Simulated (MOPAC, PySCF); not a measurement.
C4H6, SMILES `C#CCC`, neutral singlet in the gas phase.

Z-matrix (Å, degrees):
```
C
H 1 1.0939
H 1 1.0939 2 106.24
C 1 1.4574 2 108.97 3 117.28
C 4 1.2002 2 150.88 1 -177.59
H 5 1.0620 2 161.43 1 -178.87
C 1 1.5345 2 109.77 3 -118.62
H 7 1.0902 1 110.74 2 -61.89
H 7 1.0902 8 108.02 1 121.42
H 7 1.0909 8 108.48 9 117.39
```
Charge 0, multiplicity 1.

All levels are single points at this geometry (B3LYP-D3(BJ)/def2-TZVP); Pople sets use spherical d functions. Orbital energies aren't observables, and empty levels follow the basis.

PM6 in MOPAC gives dipole (D) = 0.99.

Estimate the dipole (D) from each of these levels: B3LYP-D3(BJ)/def2-TZVP in PySCF; PBE-D3(BJ)/def2-TZVP in PySCF; B3LYP/3-21G in PySCF; PBE/6-31G* in PySCF; HF/3-21G in PySCF; HF/6-31G* in PySCF; PM3 in MOPAC; PM7 in MOPAC.


| level | dipole (D) |
|---|---|
| B3LYP-D3(BJ)/def2-TZVP in PySCF | 0.83 |
| PBE-D3(BJ)/def2-TZVP in PySCF | 0.86 |
| B3LYP/3-21G in PySCF | 0.71 |
| PBE/6-31G* in PySCF | 0.72 |
| HF/3-21G in PySCF | 0.70 |
| HF/6-31G* in PySCF | 0.64 |
| PM3 in MOPAC | 0.37 |
| PM7 in MOPAC | 0.91 |
